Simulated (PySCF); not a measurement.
# Checking a proposed structure

A compound C₄H₇Cl gives the data below (simulated from a calculation) and was assigned the structure `ClC1CCC1`.

¹³C{¹H} NMR (computed): δ 145.3 (C), 124.3 (CH), 26.1 (CH3), 20.0 (CH3).

¹H NMR (500 MHz, computed): δ 6.01 (s, 1H), 1.90 (s, 3H), 1.80 (s, 3H).

- B97-2/pcSseg-2 with gauge-including orbitals
- PBE0-D3(BJ)/def2-TZVP geometry
- run in PySCF 2.14
- equivalent nuclei averaged, one computed conformer, no solvent model, no relativistic terms

Shifts are taken against calculated references (same method and geometry level): ¹H and ¹³C vs TMS.

Problem. Compare with the shifts computed for the proposed structure, pairing carbons in order of shift.

Solution. Mapped SMILES: `[Cl:1][CH:2]1[CH2:3][CH2:4][CH2:5]1` (H(Xn): hydrogen on atom n).

| atom | computed for proposal | given list | difference |
| --- | --- | --- | --- |
| C2 | 59.0 | 145.3 | -86.3 |
| C3 | 38.4 | 124.3 | -85.9 |
| C5 | 38.4 | 26.1 | +12.3 |
| C4 | 18.8 | 20.0 | -1.2 |

The rms difference is 61.2 ppm and the largest -86.3 ppm at C2 (sp3 CH bonded to Cl). The proposal also would give 3 carbon signals, not 4. The carbon types in order of shift don't match either: CH, CH2, CH2, CH2 for the proposal against C, CH, CH3, CH3 in the data. The proposal doesn't fit.

Problem. Which isomer fits?

Solution. 1-Chloro-2-Methylpropene (SMILES CC(C)=CCl).

Carbon types of the structure: 1 × C, 1 × CH, 2 × CH3, which accounts for all hydrogens. δC 145.3: fully substituted alkene carbon; the olefinic region. δC 124.3: alkene CH; an sp2 carbon of a C=C bond. δC 26.1, 20.0: allylic methyl carbon; aliphatic region, no heteroatom directly attached. δH 1.90, 1.80: hydrogen on an allylic methyl carbon; allylic position.

The data come from this structure; uniqueness wasn't tested.

Carbons that carry Cl, above all several Cl atoms, come out too deshielded, partly because spin–orbit coupling is missing. Shifts are as computed. Against solution values, carbons near 30 ppm lie about +3 ppm off and those near 130 ppm about +7 ppm; carbons on Cl a further +5 ppm. Of 1211 compounds with measured shifts, 218 miss one by over three times the rms of a fit or turn the order of signals round; such compounds aren't used in these exercises. Multiplicities follow the n + 1 count of equivalent neighbours, as no J values were calculated; m marks all less simple cases, F and P coupling included.

Timing: of two timed runs behind this (B97-2/pcSseg-2 NMR shielding; inputs of 12 atoms), the shorter needed 31 s of wall time and the longer 54 s, on one thread of Arm Neoverse N1 or Arm Neoverse V1. The hosts were shared with other jobs, which can slow a run.
